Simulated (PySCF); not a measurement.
An unknown is described by computed data only.

Formula: C4H8Cl2.

* 1H NMR: chemical shifts (computed TMS as zero) by class: 4.38 (1 H), 4.14 (1 H), 3.68 (1 H), 1.80 (1 H), 1.72 (1 H), 1.52 (3 H) ppm [GIAO PBE0/pcSseg-1]
* Dipole: 2.25 D [CAM-B3LYP/def2-SVPD]
* Triplet: lowest triplet excitation (Tamm–Dancoff): 6.76 eV [TDA CAM-B3LYP/def2-SVPD]
* Rotational structure: rotational constants A, B, C: 3.614, 1.199, 1.057 GHz [GFN2-xTB]
* UV, first state: lowest singlet excitation: 7.44 eV (167 nm, f = 0.004) [TDDFT CAM-B3LYP/def2-SVPD]
* 13C NMR: chemical shifts (computed TMS as zero) by class: 59.8 (1 C), 48.4 (1 C), 48.0 (1 C), 28.0 (1 C) ppm [GIAO PBE0/pcSseg-1]
* Polarisability: 76.7 au [CAM-B3LYP/def2-SVPD]

Gas-phase values; electronic properties from PySCF, density fitting. Levels stand in brackets. One conformer (not necessarily the lowest) at the GFN2-xTB geometry, without solvent, vibrations or thermal averaging. Each NMR value is the plain mean over a class of atoms that symmetry, rotation or inversion makes alike.

**Question.** Propose a structure and show how it fits.

**Answer.** Numbering: `[CH3:1][C@H:2]([Cl:3])[CH2:4][CH2:5][Cl:6]`. Its formula, C4H8Cl2, gives 0 degrees of unsaturation, so no ring and no π bond. 4 carbons fall into 4 classes; from least to most shielded: sp3 C–Cl carbon [C2] (59.8 ppm), sp3 C–Cl carbon [C5] (48.4 ppm), chain CH2 carbon [C4] (48.0 ppm), methyl carbon [C1] (28.0 ppm). Hydrogen classes from least to most shielded: 1 H on an sp3 C–Cl carbon, C2 (4.38 ppm), 1 H on an sp3 C–Cl carbon, C5 (4.14 ppm), 1 H on an sp3 C–Cl carbon, C5 (3.68 ppm), 1 H on a chain CH2 carbon, C4 (1.80 ppm), 1 H on a chain CH2 carbon, C4 (1.72 ppm), 3 H on a methyl carbon, C1 (1.52 ppm, a mean of values up to 0.6 ppm apart in this geometry). The optimised geometry has point group C1 and is an asymmetric top. Structure: `C[C@H](Cl)CCCl` (1,3-dichlorobutane). Computed isomers that give other values at the same levels: `CC(C)C(Cl)Cl` (rotational constant A: 2.602 GHz; this holds for the one conformer computed). The assignments are read from this structure; whether some other isomer fits the data as well wasn't checked. The mirror image fits equally.

Shape of the structure used: `[CH3:1][C@H:2]([Cl:3])[CH2:4][CH2:5][Cl:6]`: C1–C2–C4–C5 -174°, C2–C4–C5–Cl6 67°.

Wall time of the runs with 14 atoms in the input: TDDFT PBE0/def2-SVPD, 20 s; PBE0/pcSseg-1 NMR shielding, 25 s; TDDFT CAM-B3LYP/def2-SVPD, 28 s. They ran on one thread (processor not recorded). The times give a sense of scale, and aren't a controlled comparison.
